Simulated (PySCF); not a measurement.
Ionisation of tetrahydrothiophene

System: tetrahydrothiophene, `C1CCSC1` (C4H8S). Non-hydrogen atoms are numbered in `[CH2:1]1[CH2:2][CH2:3][S:4][CH2:5]1`. These are map numbers, not IUPAC locants.

Level of theory: ωB97X-D3(BJ)/ma-def2-TZVP single points in PySCF, grid level 2; every species was optimised with PBE0-D3(BJ)/def2-SVP. ωB97X-D3(BJ) is ωB97X-V with D3(BJ) in place of VV10. Zero-point and thermal terms (298.15 K, 1 bar) come from unscaled PBE0-D3(BJ)/def2-SVP harmonic frequencies, with soft modes damped to free rotors in the entropy.

Frontier levels of the parent: HOMO -8.60 eV, LUMO 1.17 eV.

Oxidation to the radical cation:
- Vertical ionisation energy (electronic): 8.47 eV
- Adiabatic ionisation energy (with zero-point energy): 8.34 eV
- Adiabatic, electronic part: 8.38 eV
- Vertical gap at the product's structure: 8.28 eV
- Inner reorganisation energy (four-point): 196 meV
- Relaxation of product / of parent: 91 / 104 meV
- ⟨S²⟩ of the product: 0.755
- Largest spin populations: S4 0.91
- Largest changes of atomic charge: S4 0.66
- Distances that move most (Å): C3–S4 1.833 → 1.801; S4–C5 1.833 → 1.801; C3–H 1.101 → 1.110; C5–H 1.101 → 1.110
- Potential in THF: 6.26 V absolute, 1.52 V against Fc+/Fc computed at 4.74 V (solvation -11 → -210 kJ/mol)

Solvents are IEF-PCM continua (electrostatics only, gas-phase structures); absolute potentials refer to an electron at rest in vacuum. Fc+/Fc in THF, 4.74 V, is ωB97X-D3(BJ)/ma-def2-TZVP on PBE0-D3(BJ)/def2-SVP structures with GFN2-xTB thermal terms. Benchmark calculations put it near 5.0 V in acetonitrile and DMSO, so it is about 0.3 V low, and the value against it can read up to that much too high.

Measured values (NIST Chemistry WebBook, evaluated or the median of agreeing entries): adiabatic ionisation energy 8.38 eV (computed 8.34, difference -0.04).

Time and hardware: the PySCF run behind this (13 atoms in its input) needed 15 min of wall time on one thread of Arm Neoverse V2, with a peak memory of 0.82 GiB. The host was shared with other jobs, which can slow a run.
